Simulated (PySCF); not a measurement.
**NH3: NMR shifts at several levels of theory**

How much do the NMR shifts of NH3 (`N`) depend on the level of theory, and what does each level cost?

Programs: PySCF 2.14.0, with density-fitted response routines of our own. Each step states its level of theory. These are calculated values for one molecule in the gas phase, unless marked as measured. Atoms count from 0, in the outputs and in this text.

### Step 1. The starting structure

4 atoms, charge 0, multiplicity 1; geometry from: GFN2-xTB.

Bonds of the start (Å): N0–H1 1.01, N0–H2 1.01, N0–H3 1.01.

### Step 2. Shielding tensors: X3LYP/pcSseg-2

Job settings and geometry (Å):

```
{"job": {"kind": "nmr", "xc": "X3LYP", "basis": "pcSseg-2", "pop": false}, "charge": 0, "multiplicity": 1}
N      0.005567     0.002694     0.269341
H      0.924501    -0.196064    -0.106804
H     -0.630350    -0.700539    -0.086466
H     -0.289484     0.898682    -0.098925
```

Level: GIAO X3LYP/pcSseg-2 NMR shielding, non-relativistic, gas phase.

The run is started by

```bash
$ OMP_NUM_THREADS=1 python probes_run.py task.json out
```

This one command runs all jobs of the session in turn.

The log of the run:

```text
coarse grid: 2928 points
cycle   1  E = -56.5235326588  dE = -8.409e-02  |g| = 4.067e-01  |ddm| = 1.080e+00
cycle   2  E = -56.4837131293  dE =  3.982e-02  |g| = 5.944e-01  |ddm| = 6.193e-01
cycle   3  E = -56.5596690179  dE = -7.596e-02  |g| = 1.801e-02  |ddm| = 3.620e-01
cycle   4  E = -56.5597315177  dE = -6.250e-05  |g| = 3.478e-03  |ddm| = 1.778e-02
cycle   5  E = -56.5597335534  dE = -2.036e-06  |g| = 3.076e-04  |ddm| = 2.868e-03
final grid: 27112 points
cycle   6  E = -56.5610431500  dE = -1.394e-05  |g| = 4.302e-03  |ddm| = 7.251e-03
cycle   7  E = -56.5610391494  dE =  4.001e-06  |g| = 6.181e-03  |ddm| = 4.708e-03
cycle   8  E = -56.5610467930  dE = -7.644e-06  |g| = 1.093e-04  |ddm| = 2.989e-03
cycle   9  E = -56.5610467951  dE = -2.143e-09  |g| = 2.620e-05  |ddm| = 1.000e-04
cycle  10  E = -56.5610467952  dE = -1.413e-10  |g| = 3.043e-06  |ddm| = 3.716e-05
converged SCF energy = -56.5610467952

GIAO shielding tensors (ppm)
atom      isotropic    diamagn.    paramagn.     s11        s22        s33       span
  0 N      261.329     313.508     -52.179    226.442    278.763    278.782     52.340
  1 H       31.618      31.499       0.118     25.995     26.746     42.112     16.117
  2 H       31.614      31.500       0.114     25.993     26.743     42.107     16.114
  3 H       31.615      31.498       0.117     25.993     26.744     42.108     16.115
```

Run time: 0.9 s. Hardware: 1 thread, shared host.

The references, computed at this level on geometries of the same kind, shield at (ppm): 15N NH3 261.3. Their shielding less the atom's gives the shift. The references are single molecules in the gas phase, so shifts against H2O, NH3, PH3, H3PO4 or CFCl3 are not on the usual liquid scales and can be off by tens of ppm. This molecule is itself the reference for 15N, where its shift is zero by definition. Atoms listed in one row are averaged.

```csv
atoms,environment,σ (ppm),δ (ppm)
"H1, H2, H3",hydrogen on a nitrogen,31.62,–
N0,nitrogen bonded to 3 H,261.3,0.0
```

### Step 3. Shielding tensors: PW91/pcSseg-2

Job settings and geometry (Å):

```
{"job": {"kind": "nmr", "xc": "PW91", "basis": "pcSseg-2", "pop": false}, "charge": 0, "multiplicity": 1}
N      0.005567     0.002694     0.269341
H      0.924501    -0.196064    -0.106804
H     -0.630350    -0.700539    -0.086466
H     -0.289484     0.898682    -0.098925
```

Level: GIAO PW91/pcSseg-2 NMR shielding, non-relativistic, gas phase.

The log of the run:

```text
coarse grid: 2928 points
cycle   1  E = -56.5066767528  dE = -5.449e-02  |g| = 4.974e-01  |ddm| = 1.077e+00
cycle   2  E = -56.3623719097  dE =  1.443e-01  |g| = 9.324e-01  |ddm| = 9.073e-01
cycle   3  E = -56.5606326790  dE = -1.983e-01  |g| = 2.247e-02  |ddm| = 6.327e-01
cycle   4  E = -56.5607357937  dE = -1.031e-04  |g| = 6.137e-03  |ddm| = 2.338e-02
cycle   5  E = -56.5607428336  dE = -7.040e-06  |g| = 4.071e-04  |ddm| = 7.123e-03
final grid: 27112 points
cycle   6  E = -56.5613779684  dE = -2.140e-05  |g| = 7.913e-03  |ddm| = 1.342e-02
cycle   7  E = -56.5613481468  dE =  2.982e-05  |g| = 1.441e-02  |ddm| = 1.024e-02
cycle   8  E = -56.5613904284  dE = -4.228e-05  |g| = 3.419e-04  |ddm| = 7.168e-03
cycle   9  E = -56.5613904497  dE = -2.132e-08  |g| = 3.133e-05  |ddm| = 4.233e-04
cycle  10  E = -56.5613904499  dE = -2.250e-10  |g| = 4.052e-06  |ddm| = 4.264e-05
converged SCF energy = -56.5613904499

GIAO shielding tensors (ppm)
atom      isotropic    diamagn.    paramagn.     s11        s22        s33       span
  0 N      262.883     314.991     -52.107    226.178    281.227    281.245     55.066
  1 H       31.686      31.511       0.175     26.108     26.804     42.146     16.037
  2 H       31.683      31.512       0.170     26.107     26.800     42.141     16.035
  3 H       31.683      31.510       0.173     26.107     26.801     42.142     16.035
```

Wall time 1.1 s (1 thread, shared host).

Key values: σ N0 262.9, H1 31.68 ppm (means over like atoms).

### Step 4. Shielding tensors: HF/pcSseg-3

Job settings and geometry (Å):

```
{"job": {"kind": "nmr", "xc": "HF", "basis": "pcSseg-3", "pop": false}, "charge": 0, "multiplicity": 1}
N      0.005567     0.002694     0.269341
H      0.924501    -0.196064    -0.106804
H     -0.630350    -0.700539    -0.086466
H     -0.289484     0.898682    -0.098925
```

With the program's defaults for keys left out, this is: GIAO HF/pcSseg-3 NMR shielding, non-relativistic, gas phase.

The log of the run:

```text
final grid: 27112 points
cycle   1  E = -56.2107497462  dE = -1.585e-01  |g| = 2.362e-01  |ddm| = 8.777e-01
cycle   2  E = -56.2226754468  dE = -1.193e-02  |g| = 8.074e-02  |ddm| = 1.196e-01
cycle   3  E = -56.2238993163  dE = -1.224e-03  |g| = 2.446e-02  |ddm| = 4.366e-02
cycle   4  E = -56.2240558332  dE = -1.565e-04  |g| = 5.483e-03  |ddm| = 1.366e-02
cycle   5  E = -56.2240700247  dE = -1.419e-05  |g| = 1.148e-03  |ddm| = 3.812e-03
cycle   6  E = -56.2240712245  dE = -1.200e-06  |g| = 3.180e-04  |ddm| = 1.366e-03
cycle   7  E = -56.2240713270  dE = -1.025e-07  |g| = 6.082e-05  |ddm| = 4.485e-04
cycle   8  E = -56.2240713304  dE = -3.423e-09  |g| = 6.711e-06  |ddm| = 1.320e-04
cycle   9  E = -56.2240713304  dE = -2.868e-11  |g| = 8.347e-07  |ddm| = 3.800e-05
converged SCF energy = -56.2240713304

GIAO shielding tensors (ppm)
atom      isotropic    diamagn.    paramagn.     s11        s22        s33       span
  0 N      260.942     311.218     -50.276    234.043    274.381    274.402     40.359
  1 H       31.359      30.561       0.798     25.471     26.375     42.230     16.760
  2 H       31.355      30.559       0.796     25.469     26.372     42.226     16.757
  3 H       31.356      30.559       0.797     25.469     26.372     42.227     16.757
```

Run time: 1.3 s. Hardware: 1 thread, shared host.

This run: σ N0 260.9, H1 31.36 ppm (means over like atoms).

### Step 5. Nuclear shieldings: LDA/pcSseg-3

Job settings and geometry (Å):

```
{"job": {"kind": "nmr", "xc": "LDA", "basis": "pcSseg-3", "pop": false}, "charge": 0, "multiplicity": 1}
N      0.005567     0.002694     0.269341
H      0.924501    -0.196064    -0.106804
H     -0.630350    -0.700539    -0.086466
H     -0.289484     0.898682    -0.098925
```

With the program's defaults for keys left out, this is: GIAO LDA/pcSseg-3 NMR shielding, non-relativistic, gas phase.

The log of the run:

```text
coarse grid: 2928 points
cycle   1  E = -56.0589225366  dE = -6.113e-02  |g| = 4.992e-01  |ddm| = 8.624e-01
cycle   2  E = -55.8859493859  dE =  1.730e-01  |g| = 1.003e+00  |ddm| = 1.805e+00
cycle   3  E = -56.1135763081  dE = -2.276e-01  |g| = 2.193e-02  |ddm| = 1.632e+00
cycle   4  E = -56.1136863766  dE = -1.101e-04  |g| = 6.539e-03  |ddm| = 1.362e-02
cycle   5  E = -56.1136945763  dE = -8.200e-06  |g| = 8.622e-04  |ddm| = 9.332e-03
final grid: 27112 points
cycle   6  E = -56.1103308642  dE = -9.421e-05  |g| = 3.979e-03  |ddm| = 1.050e-01
cycle   7  E = -56.1103239473  dE =  6.917e-06  |g| = 7.036e-03  |ddm| = 3.837e-03
cycle   8  E = -56.1103336463  dE = -9.699e-06  |g| = 5.150e-04  |ddm| = 3.797e-03
cycle   9  E = -56.1103336977  dE = -5.139e-08  |g| = 5.639e-05  |ddm| = 6.694e-04
cycle  10  E = -56.1103336984  dE = -6.894e-10  |g| = 5.544e-06  |ddm| = 9.749e-05
converged SCF energy = -56.1103336984

GIAO shielding tensors (ppm)
atom      isotropic    diamagn.    paramagn.     s11        s22        s33       span
  0 N      265.399     316.732     -51.333    230.553    282.814    282.830     52.277
  1 H       31.187      31.282      -0.096     25.515     26.086     41.960     16.445
  2 H       31.183      31.281      -0.097     25.513     26.083     41.955     16.442
  3 H       31.184      31.278      -0.093     25.513     26.083     41.956     16.443
```

Run time: 2.6 s. Hardware: 1 thread, shared host.

Key values: σ N0 265.4, H1 31.18 ppm (means over like atoms).

### Step 6. Nuclear shieldings: PBE/pcSseg-3

Job settings and geometry (Å):

```
{"job": {"kind": "nmr", "xc": "PBE", "basis": "pcSseg-3", "pop": false}, "charge": 0, "multiplicity": 1}
N      0.005567     0.002694     0.269341
H      0.924501    -0.196064    -0.106804
H     -0.630350    -0.700539    -0.086466
H     -0.289484     0.898682    -0.098925
```

Level: GIAO PBE/pcSseg-3 NMR shielding, non-relativistic, gas phase.

The log of the run:

```text
coarse grid: 2928 points
cycle   1  E = -56.4692712797  dE = -5.790e-02  |g| = 4.866e-01  |ddm| = 8.502e-01
cycle   2  E = -56.3072611015  dE =  1.620e-01  |g| = 9.658e-01  |ddm| = 1.759e+00
cycle   3  E = -56.5214069967  dE = -2.141e-01  |g| = 2.140e-02  |ddm| = 1.559e+00
cycle   4  E = -56.5215110144  dE = -1.040e-04  |g| = 5.967e-03  |ddm| = 2.117e-02
cycle   5  E = -56.5215176343  dE = -6.620e-06  |g| = 7.640e-04  |ddm| = 9.977e-03
final grid: 27112 points
cycle   6  E = -56.5170531340  dE = -1.049e-04  |g| = 9.949e-03  |ddm| = 1.095e-01
cycle   7  E = -56.5170064766  dE =  4.666e-05  |g| = 1.797e-02  |ddm| = 1.269e-02
cycle   8  E = -56.5170714073  dE = -6.493e-05  |g| = 6.760e-04  |ddm| = 1.016e-02
cycle   9  E = -56.5170714987  dE = -9.142e-08  |g| = 1.420e-04  |ddm| = 9.947e-04
cycle  10  E = -56.5170715026  dE = -3.944e-09  |g| = 1.334e-05  |ddm| = 2.187e-04
cycle  11  E = -56.5170715027  dE = -4.223e-11  |g| = 7.422e-07  |ddm| = 7.652e-06
converged SCF energy = -56.5170715027

GIAO shielding tensors (ppm)
atom      isotropic    diamagn.    paramagn.     s11        s22        s33       span
  0 N      260.952     317.899     -56.947    226.692    278.073    278.090     51.398
  1 H       31.560      31.520       0.040     26.029     26.764     41.887     15.858
  2 H       31.557      31.519       0.038     26.027     26.761     41.883     15.855
  3 H       31.558      31.516       0.041     26.028     26.761     41.884     15.856
```

It took 3.5 s on 1 thread, shared host.

This run: σ N0 261.0, H1 31.56 ppm (means over like atoms).

### Step 7. Nuclear shieldings: BLYP/pcSseg-3

Job settings and geometry (Å):

```
{"job": {"kind": "nmr", "xc": "BLYP", "basis": "pcSseg-3", "pop": false}, "charge": 0, "multiplicity": 1}
N      0.005567     0.002694     0.269341
H      0.924501    -0.196064    -0.106804
H     -0.630350    -0.700539    -0.086466
H     -0.289484     0.898682    -0.098925
```

Method: GIAO BLYP/pcSseg-3 NMR shielding, non-relativistic, gas phase.

The log of the run:

```text
coarse grid: 2928 points
cycle   1  E = -56.5145204477  dE = -5.150e-02  |g| = 5.111e-01  |ddm| = 8.741e-01
cycle   2  E = -56.3167761702  dE =  1.977e-01  |g| = 1.048e+00  |ddm| = 2.117e+00
cycle   3  E = -56.5712852401  dE = -2.545e-01  |g| = 2.575e-02  |ddm| = 1.946e+00
cycle   4  E = -56.5714577218  dE = -1.725e-04  |g| = 6.337e-03  |ddm| = 2.354e-02
cycle   5  E = -56.5714654287  dE = -7.707e-06  |g| = 9.436e-04  |ddm| = 9.194e-03
final grid: 27112 points
cycle   6  E = -56.5681692844  dE = -9.257e-05  |g| = 6.745e-03  |ddm| = 8.091e-02
cycle   7  E = -56.5681478745  dE =  2.141e-05  |g| = 1.211e-02  |ddm| = 7.937e-03
cycle   8  E = -56.5681771070  dE = -2.923e-05  |g| = 7.109e-04  |ddm| = 7.074e-03
cycle   9  E = -56.5681772081  dE = -1.011e-07  |g| = 1.561e-04  |ddm| = 1.013e-03
cycle  10  E = -56.5681772129  dE = -4.823e-09  |g| = 1.326e-05  |ddm| = 2.486e-04
cycle  11  E = -56.5681772130  dE = -4.214e-11  |g| = 7.625e-07  |ddm| = 7.622e-06
converged SCF energy = -56.5681772130

GIAO shielding tensors (ppm)
atom      isotropic    diamagn.    paramagn.     s11        s22        s33       span
  0 N      257.558     317.849     -60.290    222.392    275.133    275.151     52.759
  1 H       31.638      31.751      -0.113     26.208     26.965     41.741     15.533
  2 H       31.635      31.750      -0.114     26.207     26.962     41.737     15.530
  3 H       31.636      31.747      -0.110     26.207     26.963     41.738     15.531
```

It took 3.6 s on 1 thread, shared host.

Key values: σ N0 257.6, H1 31.64 ppm (means over like atoms).

[end of part 1 of 2]
